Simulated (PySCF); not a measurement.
## How the method moves the HOMO and LUMO of butylamine

Compound: butylamine, C₄H₁₁N.
SMILES with atom numbers: `[CH3:1][CH2:2][CH2:3][CH2:4][NH2:5]` (hydrogens: H6, H7, H8 on C1; H9, H10 on C2; H11, H12 on C3; H13, H14 on C4; H15, H16 on N5)

Cartesian coordinates in Å at the PBE0-D3(BJ)/def2-SVP level; atoms count from 1:
```xyz
16
C4H11N angstrom
C      2.3704   -0.2146    0.0497
C      0.9325   -0.6985   -0.0512
C     -0.0855    0.3358    0.4061
C     -1.5270   -0.1272    0.2793
N     -2.4434    0.8811    0.7753
H      2.6281    0.0564    1.0861
H      3.0837   -0.9851   -0.2803
H      2.5352    0.6799   -0.5725
H      0.8088   -1.6175    0.5490
H      0.7132   -0.9920   -1.0933
H      0.0979    0.6165    1.4574
H      0.0487    1.2640   -0.1815
H     -1.7094   -0.4343   -0.7749
H     -1.6606   -1.0416    0.8843
H     -2.3850    1.7188    0.1977
H     -3.4056    0.5577    0.7035
```

Basis pcSseg-1 throughout (PySCF), one geometry. The structure is a single PBE0-D3(BJ)/def2-SVP conformer in the gas phase; no vibrational or solvent corrections.

Task: How do the orbital energies, the gap and the dipole change with the method?

Result: 
```tsv
method	kind	HOMO (eV)	LUMO (eV)	gap (eV)	μ (D)	SCF cycles
BLYP	GGA	-5.05	0.65	5.69	1.27	13
OPBE	GGA	-5.15	0.92	6.07	1.27	12
PBE	GGA	-5.16	0.67	5.82	1.29	13
B97-D	GGA	-5.20	0.81	6.01	1.28	12
LDA	LDA	-5.23	0.49	5.73	1.34	13
BP86	GGA	-5.28	0.77	6.04	1.30	13
KT2	GGA	-5.33	0.62	5.95	1.24	13
KT3	GGA	-5.35	0.53	5.88	1.22	12
B3LYP	global hybrid	-6.45	1.18	7.63	1.31	12
PBE0	global hybrid	-6.71	1.53	8.24	1.34	12
mPW1PW91	global hybrid	-6.75	1.54	8.30	1.34	12
HF	Hartree–Fock	-10.52	4.42	14.93	1.41	10
```

The HOMO spans 5.47 eV, from BLYP down to HF, and the gap runs from 5.69 eV (BLYP) to 14.93 eV (HF). Over the methods BLYP (0 %), OPBE (0 %), PBE (0 %), B97-D (0 %), LDA (0 %), BP86 (0 %), KT2 (0 %), KT3 (0 %), B3LYP (20 %), PBE0 (25 %), mPW1PW91 (25 %), HF (100 %), a straight line through the gap against the share of exact exchange rises by 0.91 eV for each 10 % (correlation coefficient 0.999). The dipole ranges from 1.22 D (KT3) to 1.41 D (HF). This basis has no diffuse functions.

The vertical ΔSCF ionisation energy at CAM-B3LYP/def2-SVPD is 9.43 eV; −ε(HOMO) comes closest to it with HF (10.52 eV).

Time and hardware: 11 timed runs behind this (inputs of 16 atoms) needed 8.7 to 50 s of wall time each (median 29 s), on one thread (processor not recorded). Of these: HF/pcSseg-1 NMR shielding, 8.7 s; LDA/pcSseg-1 NMR shielding, 23 s; B3LYP/pcSseg-1 NMR shielding, 23 s; B97-D/pcSseg-1 NMR shielding, 29 s; BLYP/pcSseg-1 NMR shielding, 30 s; TDDFT CAM-B3LYP/def2-SVPD, 50 s. Each time covers all that its run computed.
